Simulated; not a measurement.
## How far each method lies from RCCSDT(Q) for CHGeSi⁺, singlet

Geometry: that of the CHGeSi, doublet, kept fixed.

```xyz
4

C     0.0000   -1.0922   -0.7232
Ge    0.0000    0.0787    0.7876
Si    0.0000    0.3416   -1.7028
H     0.0000   -2.1765   -0.6979
```

Basis cc-pVDZ. Only valence electrons are correlated (noble-gas cores and the filled d shells of p-block atoms frozen), which leaves 12 electrons in 44 orbitals. R marks a restricted (for open shells ROHF) determinant, U an unrestricted one. Active spaces: frontier = (8e, 8o) about the gap. No spin–orbit coupling is included, and no scalar relativity.

Full CI isn't at hand for all of this; RCCSDT(Q) serves as the reference, and is uncertain by about the last step of the cluster series. The frozen core follows each run's orbitals, which can shift R against U totals by a few meV for light atoms and by up to 0.1 eV past Ca.

* UHF ⟨S²⟩: 0.456
* T1 diagnostic (RCCSD): 0.0235
* largest doubles amplitude (RCCSD): 0.089

```csv
level,E − E(RHF) (eV)
RMP2,-7.2413
RCCSD,-8.0827
RCCSD(T),-8.4945
```

(1) Estimate how far RCCSDT(Q) in cc-pVDZ lies from RCCSD(T). The table doesn't fix it; the size of (T) and the diagnostics are the guide.

(1) RCCSDT(Q) in cc-pVDZ lies 1.64 kcal/mol below RCCSD(T), which is 17 % of the (T) step (-9.50 kcal/mol). T1 is raised, RHF is unstable towards spin polarisation, but (T) still catches most of what CCSD lacks. The miss exceeds 1 kcal/mol.

The other levels:

```csv
level,E − E(RCCSDT(Q)) (kcal/mol),share of correlation (%),wall time
CISD,32.29,83.65,1.9 s
BCCD(T),1.54,99.22,2.3 s
RCCSDT,0.97,99.51,–
CASSCF (frontier space),136.06,31.12,–
MRCISD (frontier space),16.93,91.43,–
MRCISD+Q (frontier space),1.94,99.02,26 s
```

The correlation energy at RCCSDT(Q), counted from RHF, is -8.566 eV. That run took 13 s on 1 thread of Intel Xeon Platinum 8488C, shared host.

Run but not shown, since their state or frozen core can't be matched to the reference's or they repeat it: UHF, UMP2, UCCSD, UCCSD(T), UCCSDT, UCCSDT(Q).

Times hold each run's SCF and search for its determinant on a shared host, so for small cases they say little of a method's own cost; they ran on 1 thread of Intel Xeon Platinum 8488C.
